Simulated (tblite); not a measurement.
# C3H3NO− (SMILES N#CC[CH][O-]) at GFN1-xTB

What is the vertical ionisation energy of C3H3NO− at GFN1-xTB? 

The calculation is run with tblite 0.8.0.

7 further runs of the same task are left out: 7 set aside as unsound or not needed.

**1. The molecule**

The species is C3H3NO− (8 atoms), meant as a doublet with charge -1. SMILES: `N#CC[CH][O-]`. Geometry: relaxed at GFN2-xTB. This is one conformer, not always the lowest.

Bond lengths: N1–C2 1.171 Å, C2–C3 1.443 Å, C3–C4 1.512 Å, C4–O5 1.275 Å, C3–H6 1.095 Å, C3–H7 1.102 Å, C4–H8 1.107 Å. Angles: N1–C2–C3 169.1°, C2–C3–C4 102.9°, C3–C4–O5 123.6°, C2–C3–H6 110.6°, C2–C3–H7 110.0°, C4–C3–H6 110.6°, C4–C3–H7 112.7°, C3–C4–H8 113.7°, O5–C4–H8 120.5°, H6–C3–H7 109.8°.

**2. Energy and gradient at GFN1-xTB**

run.py reads:

```python
import json
import numpy as np
from ase import Atoms
from ase.units import Bohr
from tblite.ase import TBLite
from ase.units import kJ, mol as mol_
from ase.units import Debye

mol = Atoms(["N", "C", "C", "C", "O", "H", "H", "H"], positions=Bohr * np.array([
    [-3.608356, -0.970261, 2.366410],
    [-1.478030, -0.643622, 1.867635],
    [0.963212, -0.053347, 0.807197],
    [0.347332, 0.558017, -1.915502],
    [0.590936, -1.017145, -3.722212],
    [2.221165, -1.691418, 0.918766],
    [1.810792, 1.556530, 1.822282],
    [-0.847032, 2.261265, -2.144575],
]))
start = mol.get_positions()

mol.calc = TBLite(
    method="GFN1-xTB",
    charge=-1,
    multiplicity=2,
    accuracy=0.1,
    spin_polarization=1.0,
    verbosity=0,
)
print(f"Energy: {mol.get_potential_energy() / (kJ / mol_):.6f} kJ/mol")
print(f"Dipole: {np.linalg.norm(mol.get_dipole_moment()) / Debye:.4f} D")
for a, q in zip(mol, mol.get_charges()):
    print(f"{a.symbol}{a.index + 1} {q:+.4f}")
print("Forces (eV/angstrom):")
for a, F in zip(mol, mol.get_forces()):
    print(f"{a.symbol:<2} {F[0]:11.6f} {F[1]:11.6f} {F[2]:11.6f}")
json.dump(dict(energy=mol.get_potential_energy(), forces=mol.get_forces().tolist(), dipole=mol.get_dipole_moment().tolist(), charges=mol.get_charges().tolist(),
               symbols=mol.get_chemical_symbols(), start=start.tolist(), final=mol.positions.tolist()), open("results.json", "w"))
```

On the command line:

```sh
$ python run.py
```

Log:

```text
Energy: -41929.136224 kJ/mol
Dipole: 6.3680 D
N1 -0.4878
C2 +0.1439
C3 -0.0703
C4 +0.1819
O5 -0.6902
H6 +0.0121
H7 -0.0209
H8 -0.0687
Forces (eV/angstrom):
N    -0.137156    0.015985   -0.025861
C    -0.332605   -0.154456    0.380391
C     0.432543    0.011264    0.172244
C    -0.120006    0.668932   -0.279244
O     0.167769   -0.514590   -0.274055
H     0.038883    0.056942   -0.001957
H     0.009223   -0.152373   -0.083705
H    -0.058652    0.068296    0.112186
```

Run time: 0.22 s. Hardware: 1 thread of Intel Xeon at 2.70GHz, shared host.

**3. Singlet neutral C3H3NO, same level**

script.py reads:

```python
"""GFN1-xTB energy and gradient"""
import json
import numpy as np
from tblite.interface import Calculator

symbols = ["N", "C", "C", "C", "O", "H", "H", "H"]
numbers = np.array([7, 6, 6, 6, 8, 1, 1, 1])
positions = np.array([  # bohr
    [-3.608356, -0.970261, 2.366410],
    [-1.478030, -0.643622, 1.867635],
    [0.963212, -0.053347, 0.807197],
    [0.347332, 0.558017, -1.915502],
    [0.590936, -1.017145, -3.722212],
    [2.221165, -1.691418, 0.918766],
    [1.810792, 1.556530, 1.822282],
    [-0.847032, 2.261265, -2.144575],
])

calculator = Calculator("GFN1-xTB", numbers, positions, charge=0, uhf=0)
calculator.set("accuracy", 0.1)
calculator.add("spin-polarization", 1.0)
result = calculator.singlepoint()

print(f"E(total): {result.get('energy') * 2625.4996:.8f} kJ/mol")
eps = np.atleast_2d(result.get("orbital-energies")) * 27.211386
occ = np.atleast_2d(result.get("orbital-occupations"))
filled = occ.sum(axis=0) if eps.shape[0] == 1 else occ[0]
homo = np.nonzero(filled > 0.5)[0].max()
print("  MO   occupation   energy/eV")
for i in range(max(0, homo - 4), min(eps.shape[1], homo + 5)):
    print(f"{i + 1:4d} {filled[i]:10.4f} {eps[0, i]:12.4f}")
mu = result.get("dipole") * 2.541746
print(f"Dipole moment: {np.linalg.norm(mu):.4f} D, components " + " ".join(f"{c:.4f}" for c in mu))
q = result.get("charges")
g = result.get("gradient")
print("atom     charge      dE/dx        dE/dy        dE/dz   (Eh/bohr)")
for i, s in enumerate(symbols):
    print(f"{s:<2}{i + 1:<3} {q[i]:9.4f} {g[i, 0]:12.7f} {g[i, 1]:12.7f} {g[i, 2]:12.7f}")
print(f"gradient norm {np.linalg.norm(g):.6f} Eh/bohr")
out = {k: np.asarray(result.get(k)).tolist() for k in ("energy", "gradient", "charges", "dipole", "orbital-energies", "orbital-occupations")}
out.update(symbols=symbols, positions=(positions * 0.529177210903).tolist())
json.dump(out, open("results.json", "w"))
```

On the command line:

```sh
$ python script.py
```

Log:

```text
------------------------------------------------------------
  cycle        total energy    energy error   density error
------------------------------------------------------------
      1     -15.31098030024  -1.5496620E+01   5.0546209E-01
      2     -15.67415925069  -3.6317895E-01   3.3973455E-01
      3     -15.75490096591  -8.0741715E-02   1.7845537E-01
      4     -15.76068296170  -5.7819958E-03   5.3757684E-02
      5     -15.76528402369  -4.6010620E-03   5.0153239E-03
      6     -15.76532503578  -4.1012086E-05   2.7455779E-03
      7     -15.76534455908  -1.9523301E-05   1.5629472E-03
      8     -15.76535319697  -8.6378885E-06   1.6118102E-04
      9     -15.76535328462  -8.7653429E-08   9.1871679E-06
     10     -15.76535328463  -8.5051965E-12   5.8646438E-06
     11     -15.76535328464  -6.5263350E-12   4.7786263E-06
     12     -15.76535328471  -7.3415052E-11   9.1040674E-08
------------------------------------------------------------

 total:                                   0.007 sec
E(total): -41391.92874287 kJ/mol
  MO   occupation   energy/eV
   9     1.0000     -15.4885
  10     1.0000     -14.2125
  11     1.0000     -13.8890
  12     1.0000     -13.8241
  13     1.0000     -12.9888
  14     0.0000      -9.4366
  15     0.0000      -7.0518
  16     0.0000      -6.8900
  17     0.0000      -4.3577
Dipole moment: 4.6565 D, components 2.8939 2.9149 2.1934
atom     charge      dE/dx        dE/dy        dE/dz   (Eh/bohr)
N 1     -0.2697   -0.0528960   -0.0062178    0.0072937
C 2      0.2109    0.0622908    0.0068823   -0.0100798
C 3     -0.0697   -0.0152456   -0.0008280    0.0021113
C 4      0.3844    0.0105362    0.0681174    0.0736908
O 5     -0.4601    0.0019432   -0.0702364   -0.0806968
H 6      0.0873    0.0000528   -0.0010964    0.0000441
H 7      0.0725    0.0023033    0.0040647    0.0048175
H 8      0.0445   -0.0089847   -0.0006859    0.0028191
gradient norm 0.170065 Eh/bohr
```

Run time: 0.21 s. Hardware: 1 thread of Intel Xeon at 2.70GHz, shared host.

**4. Results**

At GFN1-xTB:

| quantity | value |
| --- | --- |
| doublet C3H3NO−: total energy | -15.96996 Eh |
| doublet C3H3NO−: largest force on an atom | 0.735 eV/Å |
| singlet neutral C3H3NO: total energy | -15.76535 Eh |
| singlet neutral C3H3NO: dipole moment | 4.66 D |
| singlet neutral C3H3NO: HOMO energy | -12.99 eV |
| singlet neutral C3H3NO: LUMO energy | -9.44 eV |
| singlet neutral C3H3NO: HOMO–LUMO gap | 3.55 eV |
| singlet neutral C3H3NO: largest force on an atom | 5.502 eV/Å |
| vertical detachment energy (to the singlet neutral) | 5.568 eV |

In words: Removing an electron at fixed nuclei costs 5.57 eV (128 kcal/mol). The largest force (doublet C3H3NO−) is 0.73 eV/Å: the shape isn't a stationary point for this species at this level. Only the singlet of the ionised species was computed; a triplet could lie lower. No empirical shift is applied, and without it xTB methods put this difference several eV too high. Mulliken charges (doublet C3H3NO−) run from -0.69 on O5 to +0.18 on C4.
